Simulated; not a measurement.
Job for the program: R-CCSD(T)/aug-cc-pVDZ on C4H6 (SMILES C=CC=C) with ghost functions, monomers drawn apart or pushed together.

Input:
```yaml
crystal:
  periodic: [false, false, false]
  atoms:
    - {symbol: C, position_ang: [0.94644019, 1.27994775, 3.85644915]}
    - {symbol: C, position_ang: [0.49907318, 0.08805516, 4.27007334]}
    - {symbol: C, position_ang: [-0.89342098, -0.21390041, 4.55065617]}
    - {symbol: C, position_ang: [-1.32121483, -1.40808050, 4.96020940]}
    - {symbol: H, position_ang: [0.27225619, 2.11687900, 3.71554749]}
    - {symbol: H, position_ang: [1.99737202, 1.45844188, 3.67322435]}
    - {symbol: H, position_ang: [1.20605999, -0.72471365, 4.41229847]}
    - {symbol: H, position_ang: [-1.60417691, 0.59492345, 4.40974123]}
    - {symbol: H, position_ang: [-2.36659920, -1.59832284, 5.16095388]}
    - {symbol: H, position_ang: [-0.63448194, -2.23385989, 5.10444679]}
basis:
  gaussian:
    orbitals: aug-cc-pVDZ
    ghost_atoms:
      - {symbol: F, position_ang: [0.53604699, 0.01968501, 0.24787363]}
      - {symbol: H, position_ang: [0.65458952, 0.24954340, 1.14775097]}
magnetization: {spin_polarized: false}
correlation: {method: ccsd_t, electrons: outside_noble_gas}
scf: {lower_state_search: off}
```

Program output:

```
WARN dft: RAYON_NUM_THREADS=1 ignored (pool sized by the plan → 1); use --threads N
Functional definition: HF
these checks for a lower state are left out or cut short: stability, starts, cluster_reference, orbital_swaps, neighbouring_geometries, increment
integrals: 0.67 GiB planned
1670 factors; integrals over basis functions are off by at most 8.8e-4 eV
mean field: 0.50 GiB planned
mean field evaluation 1: about -4212.8517 eV, gradient 3.3e1 eV
mean field evaluation 2: about -4212.8519 eV, gradient 3.3e1 eV
mean field evaluation 4: about -4216.1107 eV, gradient 3.4e0 eV
mean field evaluation 8: about -4216.1509 eV, gradient 7.8e-5 eV
mean field -4216.15085934 eV, -154.9406862709 hartree, gradient 1.3e-6 eV, S^2 0.000000; 0 other end points of the search recorded, 0 dependent functions left out
4 core orbitals not correlated
reference -4216.15085934 eV, -154.9406862709 hartree; 11, 11 occupied and 163, 163 virtual orbitals, 1670 factors
second order -15.07047588 eV of doubles, -0.00000000 eV of singles
coupled cluster: 2.15 GiB planned
cycle   1  -15.73254175 eV  change   -6.6e-1 eV  update   8.7e-2
cycle   2  -16.17754520 eV  change   -4.5e-1 eV  update   3.0e-2
cycle   3  -16.27122743 eV  change   -9.4e-2 eV  update   1.4e-2
cycle   4  -16.27242720 eV  change   -1.2e-3 eV  update   4.6e-3
cycle   5  -16.27325628 eV  change   -8.3e-4 eV  update   1.6e-3
cycle   6  -16.27336604 eV  change   -1.1e-4 eV  update   4.6e-4
cycle   7  -16.27328235 eV  change    8.4e-5 eV  update   1.9e-4
cycle   8  -16.27330529 eV  change   -2.3e-5 eV  update   9.2e-5
cycle   9  -16.27329151 eV  change    1.4e-5 eV  update   3.4e-5
cycle  10  -16.27327213 eV  change    1.9e-5 eV  update   1.3e-5
perturbative correction -0.66419752 eV, -0.0244088087 hartree
Total energy: -4233.08832899 eV, -155.5631268000 hartree
Checks for a lower state left out: stability, starts, cluster_reference, orbital_swaps, neighbouring_geometries, increment
```

Self-consistency was reached.

Cost: about 29 core-seconds (a rough figure).
